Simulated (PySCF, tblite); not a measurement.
1-isocyanoprop-2-yne, C4H3N.
SMILES: `[C-]#[N+]CC#C`

Level of theory: PBE0/pcSseg-1 in PySCF (dipole) on a GFN2-xTB geometry, gas phase.

Masses are those of the commonest isotopes; rigid-rotor values at the optimised geometry. 

(1) What are A, B and C (GHz)?

(2) What kind of rotor is it?

(3) What does the inertial defect say?

(4) Give the other two planar moments, Paa and Pbb, and the rms extents of the mass along the axes.

(5) Give the coordinates in the principal-axis frame, origin at the centre of mass.

(6) List the rotational levels J(Ka,Kc) to J = 3 (K).

(7) Which types of transition are allowed, and where do some lines up to J = 5 fall?

(8) Estimate the classical rotational partition function at 50 K, 100 K and 200 K.

## Answers

(1) Ia = 26.38, Ib = 155.75, Ic = 178.90 u·Å²; 505379 MHz·u·Å²/I gives 19158, 3245 and 2825 MHz, that is A = 19.158, B = 3.2449, C = 2.8249 GHz.

(2) A near-prolate asymmetric top. Ray's parameter κ = (2B − A − C)/(A − C) = -0.949; −1 is the prolate and +1 the oblate limit.

(3) Not planar: Δ = Ic − Ia − Ib = -3.22 u·Å². For a rigid frame Δ = −2 Σ m c², so Σ m c² = 1.61 u·Å² lies off the ab plane, practically all of it from hydrogen. The atom farthest from that plane is 0.90 Å away.

(4) Paa = Σ m a² = (Ib + Ic − Ia)/2 = 154.14 and Pbb = Σ m b² = (Ia + Ic − Ib)/2 = 24.77 u·Å². With the mass M = 65.03 u, the rms extents √(P/M) along a, b and c are 1.54, 0.62, 0.16 Å.

(5) The sense of each axis is arbitrary; atoms in the order of the calculation.
```
atom  mass (u)   a (Å)   b (Å)   c (Å)
  C1    12.000   2.099   0.685   0.000
  N2    14.003   1.187  -0.035   0.000
  C3    12.000   0.072  -0.891   0.000
  C4    12.000  -1.164  -0.128   0.001
  C5    12.000  -2.157   0.539   0.000
  H6     1.008   0.119  -1.526   0.893
  H7     1.008   0.117  -1.524  -0.895
  H8     1.008  -3.041   1.103  -0.002
```

(6) Above 0(0,0), as E/k:
J = 1: 1(0,1) 0.291, 1(1,1) 1.055, 1(1,0) 1.075
J = 2: 2(0,2) 0.874, 2(1,2) 1.617, 2(1,1) 1.678, 2(2,1) 3.969, 2(2,0) 3.969
J = 3: 3(0,3) 1.746, 3(1,3) 2.461, 3(1,2) 2.582, 3(2,2) 4.843, 3(2,1) 4.845, 3(3,1) 8.712, 3(3,0) 8.712
Those of J = 1 are B + C, A + C and A + B.

(7) The dipole components are |μa| = 2.72 D, |μb| = 2.20 D, |μc| = 0.00 D; the mirror of this Cs structure is the ab plane, so μc vanishes by symmetry and there are no c-type lines. Intensities carry the squares of the components, which stand as 1.00 : 0.66 (a : b). Some lines, for components of 0.1 D or more:

```tsv
type	branch	J(Ka,Kc)	MHz	lower level (cm⁻¹)
a	Q	2(1,1) ← 2(1,2)	1260	1.124
a	Q	3(1,2) ← 3(1,3)	2520	1.710
a	R	1(0,1) ← 0(0,0)	6070	0.000
a	R	2(0,2) ← 1(0,1)	12131	0.202
b	R	5(0,5) ← 4(1,4)	16060	2.492
b	Q	5(1,4) ← 5(0,5)	19500	3.027
a	R	4(3,1) ← 3(3,0)	24296	6.055
b	R	2(1,2) ← 1(0,1)	27633	0.202
a	R	5(4,1) ← 4(4,0)	30367	10.630
a	R	5(2,3) ← 4(2,2)	30494	4.180
b	Q	3(2,2) ← 3(1,3)	49635	1.710
b	Q	4(2,3) ← 4(1,4)	50485	2.492
b	R	3(2,2) ← 2(1,1)	65949	1.166
b	R	4(2,2) ← 3(1,3)	74030	1.710
b	Q	5(3,2) ← 5(2,3)	80406	5.197
b	Q	5(3,3) ← 5(2,4)	80690	5.187
b	Q	5(4,2) ← 5(3,3)	112839	7.879
b	Q	4(4,1) ← 4(3,2)	112848	6.866
b	R	4(4,0) ← 3(3,1)	137143	6.055
```

(8) Point group Cs, symmetry number σ = 1; q = (√π/σ)·√((kT/h)³/(ABC)), k/h = 20836.6 MHz/K: 4500 at 50 K, 12700 at 100 K, 36000 at 200 K.

Its GFN2-xTB frequencies are all real (lowest 132 cm⁻¹). These are rigid-rotor constants of the computed structure; measured ground-state constants (B0) also hold zero-point vibration. Quadrupole hyperfine structure (14N) is left out.

Cost: one of the runs behind this, the PBE0/pcSseg-1 NMR shielding run (8 atoms in its input), needed 5.7 s on one thread (processor not recorded).
